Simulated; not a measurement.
# BSi+ (triplet): inputs that go wrong at distance Si1–B2 = 2.095 Å

2 inputs are run for BSi+ (triplet) as typed; the log has to tell whether the result can be used and what must change.

Program: an electronic-structure code, Gaussian basis. Level of theory: the settings change from run to run. These are calculated values, not measurements.

17 further runs of the same task are left out: 1 for a known fault of the program, 13 that didn't finish, 3 set aside as unsound or not needed.

## Step 1: The system

The geometry derives from a PBE0/def2-TZVP stationary point (not a proven minimum). One bond is set to the value named and the two fragments are kept rigid.

2 atoms, charge 1, spin multiplicity 3.

Atoms are counted from 1 here; the program's logs count them from 0.

Bond lengths: Si1–B2 2.095 Å.

Geometry (Å):

```xyz
2

Si    0.0000    0.0000    0.0000
B     0.0000    0.0000    2.0949
```

## Step 2: Attempt 1

The input, in.yaml:

```yaml
crystal:
  periodic: [false, false, false]
  atoms:
    - {symbol: Si, position_ang: [0.000000, 0.000000, 0.000000]}
    - {symbol: B, position_ang: [0.000000, 0.000000, 2.094900]}
basis:
  gaussian: {orbitals: aug-cc-pVDZ}
total_charge: 1
magnetization: {spin_polarized: false, initial_magnetization: 3}
correlation: {method: ccsd_t, electrons: outside_noble_gas, diis_vectors: 4}
output: {forces: true}
```

Run with:

```bash
$ dft run in.yaml --threads 1 --pin off --events-out ev --progress --plain --max-ram 2393MiB
```

Log:

```text
Error: a molecule whose nuclei and cores have a total charge of 19 cannot have a net charge of 1 together with 3 unpaired electrons
```

Run time: 0.03 s. Hardware: 1 thread of Arm Neoverse V1, shared host.

**Diagnosis.** The run was refused. The number of unpaired electrons doesn't fit the electron count. To mend it, make charge and initial_magnetization agree.

## Step 3: Attempt 2

The input, in.yaml:

```yaml
crystal:
  periodic: [false, false, false]
  atoms:
    - {symbol: Si, position_ang: [0.000000, 0.000000, 0.000000]}
    - {symbol: B, position_ang: [0.000000, 0.000000, 2.094900]}
basis:
  gaussian: {orbitals: def2-mTZVP}
total_charge: 1
correlation: {active_space: {window: {electrons: 4, orbitals: 4}}}
accuracy: high
magnetization: {spin_polarized: true, initial_magnetization: 2}
```

Same command.

Log:

```text
Error: invalid value for `correlation.active_space`: it starts from restricted Hartree–Fock orbitals; set hamiltonian.xc: hf without magnetization.spin_polarized
```

Run time: 0.03 s. Hardware: 1 thread of Arm Neoverse V1, shared host.

What is wrong: The run was refused. An active space is asked on unrestricted orbitals. Cure: drop spin_polarized: true.

## Step 4: How the runs ended

```tsv
attempt	level	ended	cause	time
1	CCSD(T) on ROHF/aug-cc-pVDZ	refused	the number of unpaired electrons doesn't fit the electron count	0.03 s
2	CASSCF(4,4)/def2-mTZVP	refused	an active space is asked on unrestricted orbitals	0.03 s
```

2 refused.
